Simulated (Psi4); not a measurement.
# BHClO (SMILES O[B]Cl) at U-wB97M-V/cc-pVDZ (sweep point 6)

Aim: the vertical doublet–quartet gap of BHClO at U-wB97M-V/cc-pVDZ (sweep point 6), from 2 runs. 

Program for the calculation: Psi4 1.11.

4 further runs of the same task are left out: 4 set aside as unsound or not needed.

**1. The system as given**

The species is BHClO (4 atoms), meant as a doublet with charge 0. As SMILES, `O[B]Cl`. The shape is that of a PBE0-D4/def2-TZVP optimisation.

Bond lengths: O1–B2 1.334 Å, B2–Cl3 1.740 Å, O1–H4 0.961 Å. Angles: O1–B2–Cl3 122.2°, B2–O1–H4 113.5°.

**2. The energy at U-wB97M-V/cc-pVDZ (sweep point 6)**

job.inp reads:

```
memory 1.6 GB

molecule {
  0 2
  O      0.545600     0.191100    -0.589300
  B     -0.429900     0.065600     0.312600
  Cl    -0.557200    -1.323200     1.352900
  H      0.497000     1.006200    -1.096500
  symmetry c1
}

set {
  basis                cc-pVDZ
  reference            uks
  puream               true
  scf_type             pk
  dft_radial_points    99
  dft_spherical_points 590
  maxiter              150
}

e, wfn = energy('wb97m-v', return_wfn=True)
```

Command:

```console
$ psi4 -i job.inp -o job.out -n 1
```

job.out:

```text
Psi4 1.11 release

   => Loading Basis Set <=

    Name: CC-PVDZ
    Role: ORBITAL
    Keyword: BASIS

         ---------------------------------------------------------
                                   SCF
                              UKS Reference
                        1 Threads,   1525 MiB Core
         ---------------------------------------------------------

  ==> Geometry <==

    Molecular point group: c1
    Full point group: C1

    Geometry (in Angstrom), charge = 0, multiplicity = 2:

       Center              X                  Y                   Z               Mass
    ------------   -----------------  -----------------  -----------------  -----------------
         O            0.783605985626     0.849678636139    -1.227906113736    15.994914619570
         B           -0.191894014374     0.724178636139    -0.326006113736    11.009305360000
         CL          -0.319194014374    -0.664621363861     0.714293886264    34.968852682000
         H            0.735005985626     1.664778636139    -1.735106113736     1.007825032230

  Running in c1 symmetry.

  Rotational constants: A =      3.69202  B =      0.18425  C =      0.17550 [cm^-1]
  Rotational constants: A = 110683.85578  B =   5523.78906  C =   5261.22246 [MHz]
  Nuclear repulsion =   76.699725451239573

  Charge       = 0
  Multiplicity = 2
  Electrons    = 31
  Nalpha       = 16
  Nbeta        = 15

  ==> Algorithm <==

  SCF Algorithm Type is PK.
  DIIS enabled.
  MOM disabled.
  Fractional occupation disabled.
  Guess Type is SAD.
  Energy threshold   = 1.00e-06
  Density threshold  = 1.00e-06
  Integral threshold = 1.00e-12

  ==> Primary Basis <==

  Basis Set: CC-PVDZ
    Blend: CC-PVDZ
    Number of shells: 23
    Number of basis functions: 51
    Number of Cartesian functions: 54
    Spherical Harmonics?: true
    Max angular momentum: 2

  ==> DFT Potential <==

   => LibXC <=

    Version 7.1.2

   => Composite Functional: WB97M-V <=

    wB97M-V Hyb-GGA Exchange-Correlation Functional

    Deriv               =              1
    GGA                 =           TRUE
    Meta                =           TRUE

    Exchange Hybrid     =           TRUE
    MP2 Hybrid          =          FALSE

   => Exchange-Correlation Functionals <=

    1.0000   wB97M-V exchange-correlation functional

   => Exact (HF) Exchange <=

    0.8500            HF,LR [omega = 0.3000]
    0.1500               HF

   => LibXC Density Thresholds  <==

    XC_HYB_MGGA_XC_WB97M_V:  1.00E-13

   => VV10 Non-Local Parameters <=

    VV10 B              =     6.0000E+00
    VV10 C              =     1.0000E-02

   => Molecular Quadrature <=

    Radial Scheme          =       TREUTLER
    Pruning Scheme         =           NONE
    Nuclear Scheme         =       TREUTLER

    Blocking Scheme        =         OCTREE
    BS radius alpha        =              1
    Pruning alpha          =              1
    Radial Points          =             99
    Spherical Points       =            590
    Total Points           =         221571
    Total Blocks           =           1665
    Max Points             =            256
    Max Functions          =             51
    Weights Tolerance      =       1.00E-15

  ==> Integral Setup <==

  Using in-core PK algorithm.
   Calculation information:
      Number of atoms:                   4
      Number of AO shells:              23
      Number of primitives:             99
      Number of atomic orbitals:        54
      Number of basis functions:        51

      Integral cutoff                 1.00e-12
      Number of threads:                 1

  Performing in-core PK
  Using 2639403 doubles for integral storage.
  We computed 37965 shell quartets total.
  Whereas there are 38226 unique shell quartets.

  Computing range-separated integrals for PK
  We computed 37965 wK shell quartets total.
  Whereas there are 38226 wK unique shell quartets.

  ==> DiskJK: Disk-Based J/K Matrices <==

    J tasked:                  Yes
    K tasked:                  Yes
    wK tasked:                 Yes
    Omega:               3.000E-01
    Memory [MiB]:              385
    Schwarz Cutoff:          1E-12

  Cached 100.0% of DFT collocation blocks in 0.741 [GiB].

  Minimum eigenvalue in the overlap matrix is 1.8452902721E-02.
  Reciprocal condition number of the overlap matrix is 4.7299937132E-03.
    Using symmetric orthogonalization.

  ==> Pre-Iterations <==

  SCF Guess: Superposition of Atomic Densities via on-the-fly atomic UHF (no occupation information).

   -------------------------
    Irrep   Nso     Nmo
   -------------------------
     A         51      51
   -------------------------
    Total      51      51
   -------------------------

  ==> Iterations <==

                        Total Energy        Delta E     RMS |[F,P]|

   @UKS iter SAD:  -560.35502744034329   -5.60355e+02   0.00000e+00
   @UKS iter   1:  -560.74932328990565   -3.94296e-01   9.65029e-03 ADIIS/DIIS
   @UKS iter   2:  -560.73591276544471    1.34105e-02   1.08035e-02 ADIIS/DIIS
   @UKS iter   3:  -560.84305058027633   -1.07138e-01   6.42093e-04 ADIIS/DIIS
   @UKS iter   4:  -560.84368870894218   -6.38129e-04   1.83257e-04 ADIIS/DIIS
   @UKS iter   5:  -560.84377146089003   -8.27519e-05   4.29208e-05 DIIS
   @UKS iter   6:  -560.84378090453333   -9.44364e-06   1.92678e-05 DIIS
   @UKS iter   7:  -560.84378292594295   -2.02141e-06   7.86094e-06 DIIS
   @UKS iter   8:  -560.84378323263218   -3.06689e-07   2.59421e-06 DIIS
   @UKS iter   9:  -560.84378326576052   -3.31283e-08   7.25773e-07 DIIS
  Energy and wave function converged.

  ==> Post-Iterations <==

   Electrons on quadrature grid:
      Nalpha   =   15.9999998860 ; deviation = -1.140e-07
      Nbeta    =   14.9999998878 ; deviation = -1.122e-07
      Ntotal   =   30.9999997739 ; deviation = -2.261e-07

   @Spin Contamination Metric:   1.686701955E-03
   @S^2 Expected:                7.500000000E-01
   @S^2 Observed:                7.516867020E-01
   @S   Expected:                5.000000000E-01
   @S   Observed:                5.000000000E-01

    Orbital Energies [Eh]
    ---------------------

    Alpha Occupied:

       1A   -101.880165     2A    -19.399816     3A     -9.647473
       4A     -7.350360     5A     -7.344383     6A     -7.343691
       7A     -6.998170     8A     -1.196241     9A     -0.962523
      10A     -0.705673    11A     -0.560990    12A     -0.547805
      13A     -0.514545    14A     -0.437776    15A     -0.430406
      16A     -0.287587

    Alpha Virtual:

      17A      0.072444    18A      0.119028    19A      0.212021
      20A      0.262137    21A      0.325895    22A      0.360037
      23A      0.391250    24A      0.527214    25A      0.580142
      26A      0.631900    27A      0.632963    28A      0.696354
      29A      0.699167    30A      0.750509    31A      0.765002
      32A      0.838999    33A      0.902235    34A      0.932578
      35A      0.971036    36A      1.027877    37A      1.074555
      38A      1.165356    39A      1.197273    40A      1.259690
      41A      1.394917    42A      1.450511    43A      1.461890
      44A      1.687779    45A      1.901601    46A      2.196134
      47A      2.896657    48A      2.992830    49A      3.060592
      50A      3.289166    51A      3.676910

    Beta Occupied:

       1A   -101.879247     2A    -19.397848     3A     -9.646542
       4A     -7.348200     5A     -7.343880     6A     -7.342197
       7A     -6.987413     8A     -1.190305     9A     -0.956375
      10A     -0.701107    11A     -0.537401    12A     -0.532925
      13A     -0.509878    14A     -0.429156    15A     -0.428618

    Beta Virtual:

      16A      0.010734    17A      0.092382    18A      0.121776
      19A      0.219995    20A      0.269003    21A      0.333621
      22A      0.365525    23A      0.423989    24A      0.547518
      25A      0.593513    26A      0.646098    27A      0.649920
      28A      0.706919    29A      0.710012    30A      0.763847
      31A      0.776443    32A      0.848306    33A      0.910902
      34A      0.954600    35A      0.983683    36A      1.042139
      37A      1.075818    38A      1.181349    39A      1.211346
      40A      1.275234    41A      1.401477    42A      1.453749
      43A      1.489907    44A      1.701420    45A      1.907227
      46A      2.198393    47A      2.902753    48A      2.994145
      49A      3.068816    50A      3.294977    51A      3.680152

    Final Occupation by Irrep:
              A
    DOCC [    15 ]
    SOCC [     1 ]
    NA   [    16 ]
    NB   [    15 ]

  @UKS Final Energy:  -560.84378326576052

   => Energetics <=

    Nuclear Repulsion Energy =             76.6997254512395727
    One-Electron Energy =                -924.7691399555245653
    Two-Electron Energy =                 318.2544182979696643
    DFT Exchange-Correlation Energy =     -31.1572454793724738
    Empirical Dispersion Energy =           0.0000000000000000
    VV10 Nonlocal Energy =                  0.1284584199272010
    Total Energy =                       -560.8437832657605213

  UHF NO Occupations:
  HONO-2 :   14  A 1.9997145
  HONO-1 :   15  A 1.9995639
  HONO-0 :   16  A 1.0000000
  LUNO+0 :   17  A 0.0004361
  LUNO+1 :   18  A 0.0002855
  LUNO+2 :   19  A 0.0000592
  LUNO+3 :   20  A 0.0000434

Computation Completed

Properties will be evaluated at   0.000000,   0.000000,   0.000000 [a0]

Properties computed using the SCF density matrix

 Multipole Moments:

 ------------------------------------------------------------------------------------
     Multipole            Electronic (a.u.)      Nuclear  (a.u.)        Total (a.u.)
 ------------------------------------------------------------------------------------

 L = 1.  Multiply by 2.5417464519 to convert [e a0] to [Debye]
 Dipole X            :         -0.9964182            1.1680124            0.1715942
 Dipole Y            :         -0.8426208            1.4825614            0.6399406
 Dipole Z            :          1.4015056           -1.9754999           -0.5739943
 Magnitude           :                                                    0.8766060

 ------------------------------------------------------------------------------------

	total time  =         43 seconds =       0.72 minutes

    Psi4 run time: 0:00:43.09
```

It took 45 s on 1 thread of Intel Xeon Platinum 8275CL at 3.00GHz (Skylake/Cascade Lake), shared host; peak memory 1.1 GiB.

(Continued in part 2 of 2.)
